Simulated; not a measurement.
## Rutile MgF2: smallest direct gap on the k points sampled by level of theory

No measured value is used here.

Problem. Put these levels in order of the smallest direct gap on the k points sampled that they give for rutile MgF2, smallest first: PBE, PBE0, dielectric-dependent PBE hybrid, r²SCAN0.

Solution. PBE (7.15 eV), PBE0 (10.22 eV), r²SCAN0 (10.80 eV), dielectric-dependent PBE hybrid (13.32 eV)

Computed values are for a static lattice.  Values are at the measured cell (atoms relaxed with PBEsol). Cutoffs and k meshes differ between the levels. The program's density-functional and Hartree–Fock values are scalar-relativistic unless marked +SOC, with PAW data made under PBE.
